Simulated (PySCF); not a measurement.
Which basis set comes closest?

Molecule: `InChI=1S/C4H5N/c5-3-4-1-2-4/h4H,1-2H2`.

Geometry (Å), atoms numbered from 1 in this order:
```xyz
10

N     2.810   -0.313   -0.140
C     1.703   -0.202    0.184
C     0.326   -0.062    0.575
C    -0.759   -0.662   -0.290
C    -0.595    0.818   -0.238
H     0.173   -0.084    1.658
H    -0.443   -1.186   -1.194
H    -1.603   -1.119    0.233
H    -0.165    1.322   -1.106
H    -1.322    1.412    0.322
```

Geometry PBE0-D3(BJ)/def2-SVP throughout; GIAO in PySCF 2.14, gas phase, one conformer, non-relativistic; equivalent atoms averaged; functional PBE0.

Reference values (measured; solution, not stated per compound (mostly CDCl3 or CCl4); Pretsch, Buehlmann, Badertscher, Structure Determination of Organic Compounds, 4th ed. (2009)): δ(C3) = -4.5 ppm, δ(C4/C5) = 6.2 ppm, δ(H6) = 1.29 ppm. Computed shifts are taken against TMS, calculated as an isolated molecule at each level.

Problem. How do the basis sets STO-3G, 6-31G, pcSseg-0, 6-31G*, def2-SVP, cc-pVDZ, pcSseg-1, aug-cc-pVDZ, 6-311+G(2d,p), def2-TZVP, cc-pVTZ, IGLO-III, pcSseg-2 perform against the reference? Times are CPU seconds on shared hosts with different chips, so compare them loosely.

Solution. 
| basis set | functions | C3 | C4/C5 | H6 | mean abs. error C | abs. error H | core-s |
| --- | --- | --- | --- | --- | --- | --- | --- |
| STO-3G | 30 | 12.2 | 17.4 | 1.34 | 13.9 | 0.05 | 3.1 |
| 6-31G | 55 | 0.4 | 9.9 | 1.29 | 4.3 | 0.00 | 6 |
| pcSseg-0 | 55 | 0.1 | 10.2 | 1.05 | 4.3 | 0.24 | 3.4 |
| 6-31G* | 80 | -1.2 | 9.0 | 1.01 | 3.0 | 0.28 | 8 |
| def2-SVP | 95 | -3.0 | 8.2 | 0.75 | 1.7 | 0.54 | 9.2 |
| cc-pVDZ | 95 | 0.3 | 9.3 | 0.84 | 4.0 | 0.45 | 5.6 |
| pcSseg-1 | 110 | -2.2 | 9.2 | 0.97 | 2.6 | 0.32 | 6.9 |
| aug-cc-pVDZ | 160 | -1.2 | 8.8 | 1.16 | 3.0 | 0.13 | 12 |
| 6-311+G(2d,p) | 165 | -2.0 | 8.7 | 1.09 | 2.5 | 0.20 | 20 |
| def2-TZVP | 185 | -2.0 | 8.6 | 1.10 | 2.4 | 0.19 | 25 |
| cc-pVTZ | 220 | -1.7 | 8.8 | 1.09 | 2.7 | 0.20 | 17 |
| IGLO-III | 225 | -2.0 | 8.9 | 1.13 | 2.6 | 0.16 | 18 |
| pcSseg-2 | 250 | -1.8 | 9.3 | 1.13 | 2.9 | 0.16 | 38 |

For ¹³C the closest is def2-SVP (1.7 ppm) and the furthest STO-3G (13.9 ppm).

For ¹H the closest is 6-31G (0.00 ppm) and the furthest def2-SVP (0.54 ppm). Where a smaller basis beats a larger one, errors probably cancel; the largest sets show where the functional converges. One molecule is a small sample, and vibrational and solvent effects are absent from the calculation.

A small basis that lands close on one nucleus may do so by chance; judge by the trend and by all nuclei.

Hardware for the timed runs behind this: one thread of various AMD EPYC and Arm Neoverse processors (where recorded). Some machines were shared with other jobs.
